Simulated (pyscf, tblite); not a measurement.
**Routes from 1,3-butadiene (H₂C=CH–CH=CH₂) + hydrogen bromide (HBr)**

Candidate steps break at most two bonds and form at most two. Each was searched with GFN2-xTB (tblite) first. Structures and frequencies: ωB97X-D3(BJ)/def2-SVP in PySCF. Energies: ωB97M-D3(BJ)/def2-TZVP, eV, from the separated reactants, singlet surface; ΔG‡ with ideal gas, 1 atm, RRHO with modes under 100 cm⁻¹ raised to 100, one conformer, R ln 2 for chiral ones without a mode under 150 cm⁻¹.

```csv
products,type,ΔE‡,ΔE,ΔG‡ 298 K,ΔG‡ 900 K,ν‡ (cm⁻¹)
H₂C=CH–CH(CH₃)–Br,addition across a multiple bond or ene-type step,1.28,-0.84,1.67,2.49,1208i
H₂C=C=CH–CH₂–Br + H₂,concerted two-bond exchange,3.07,+1.26,3.36,4.20,1181i
```

Candidates for which no direct saddle was found, with how the search ended (this doesn't prove that none exists):
- H₃C–Br + :HC–CH=CH₂: search ended without exactly one imaginary mode
- CH₂ + H₂C=CH–CH₂–Br: products over 85 kcal/mol up at GFN2-xTB; not searched further
- H₂C=CH–C:–CH₃ + HBr: saddle found joins the same species on both sides

Plain bond fissions and candidates not yet searched are not listed, and one of them may be faster. Each barrier is that of the saddle found; lower ones may exist. Elements up to Kr have no core potential and no relativistic terms here.
